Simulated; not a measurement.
**B²⁺ in [He] 2s0.75 3s0.25: an all-electron calculation**

What are the levels of the boron ion B2+, how large are its shells, and how does its energy divide?

Method: Dirac Kohn-Sham, PBE, spin-unpolarised, spherical densities, finite nucleus. Code: a radial shooting solver on a logarithmic mesh, Libxc functionals.

## (1) Starting point

| Item | Value |
| --- | --- |
| element | boron (Z = 5) |
| charge | +2 |
| electrons | 3 |
| configuration | [He] 2s0.75 3s0.25 |
| nuclear rms radius | 2.406 fm |

In the logs a row gives level, spin channel, occupation and eigenvalue; Etot, Ekin, Encl (electron-nucleus), Eh (Hartree) and Exc are energies, all in hartree; err is the last residual, it the number of iterations.

## (2) The run

Settings of this run:

```text
Z 5
configuration [He] 2s0.75 3s0.25
relativity Dirac
functional pbe,pbe
spin unpolarised
j_filling average
nucleus finite rms 2.406 fm
c 137.035999084
```

On the command line:

```sh
python run_ks.py task.json out
```

The same process makes all the runs of this session.

What it wrote:

```text
1s1/2   1   2.0000          -7.86221268
2s1/2   1   0.7500          -1.20567717
3s1/2   1   0.2500          -0.42548300
Etot -23.173902481906975
Ekin 23.134058439656837
Encl -50.46875620450918
Eh 7.305917682593959
Exc -3.1451223996485966
err 7.655761238472026e-10
it 13
```

Residual by iteration: 1.6e+00, 1.0e+00, 2.0e-02, 4.7e-03, 6.3e-04, 3.3e-05, 8.1e-06, 8.2e-07, 4.3e-07, 2.3e-08, 1.2e-08, 7.7e-10, 7.7e-10.

## (3) Radial structure

Radial moments (bohr):

| level | occupation | energy (eV) | <r> | outermost maximum (interpolated) | 90 % within | nodes |
| --- | --- | --- | --- | --- | --- | --- |
| 1s1/2 | 2 | -213.94 | 0.3280 | 0.210 | 0.590 | 0 |
| 2s1/2 | 0.75 | -32.808 | 1.621 | 1.36 | 2.50 | 1 |
| 3s1/2 | 0.25 | -11.578 | 4.172 | 3.91 | 6.05 | 2 |

Radial density 4πr²ρ:

| r (bohr) | 4πr²ρ (e/bohr) |
| --- | --- |
| 0.0101 | 0.08268 |
| 0.0142 | 0.1578 |
| 0.0200 | 0.2959 |
| 0.0280 | 0.5347 |
| 0.0395 | 0.9478 |
| 0.0557 | 1.603 |
| 0.0786 | 2.541 |
| 0.111 | 3.676 |
| 0.155 | 4.668 |
| 0.219 | 5.023 |
| 0.309 | 4.257 |
| 0.436 | 2.612 |
| 0.614 | 1.110 |
| 0.867 | 0.5285 |
| 1.21 | 0.5421 |
| 1.71 | 0.4374 |
| 2.41 | 0.1842 |
| 3.40 | 0.09572 |
| 4.80 | 0.06292 |
| 6.72 | 0.01364 |
| 9.48 | 0.0005150 |

Radial Coulomb (F) and exchange (G) integrals, eV:

```csv
integral,shells,value
F0,"3s1/2, 3s1/2",5.851
F0,"3s1/2, 2s1/2",7.524
G0,"3s1/2, 2s1/2",0.604
F0,"3s1/2, 1s1/2",8.679
G0,"3s1/2, 1s1/2",0.362
F0,"2s1/2, 2s1/2",15.179
F0,"2s1/2, 1s1/2",21.267
G0,"2s1/2, 1s1/2",1.776
F0,"1s1/2, 1s1/2",78.351
```

X-ray form factor f at sin θ/λ (1/Å): 0.05: 2.88, 0.15: 2.40, 0.25: 2.06, 0.4: 1.70, 0.6: 1.40, 1: 0.89, 1.5: 0.45.

## (4) Summary of results

```
                        quantity                   value
                    total energy       -23.17390 hartree
exchange-correlation share of it                 13.57 %
                            −T/E                  0.9983
          highest occupied level       3s1/2, -11.578 eV
    most extended occupied level  3s1/2, <r> = 4.17 bohr
 radius at density 0.001 e/bohr³               2.97 bohr
    maxima of the radial density                       2
```

3 principal shells are occupied and 2 maxima appear in the radial density; where shells overlap, one shows as a shoulder or not at all. This is not the tabulated ground configuration, so its levels and sizes aren't those of the ground state, and no measured value stands beside it.

Cost: the run behind this took 0.04 s of wall time on one thread (processor not recorded).
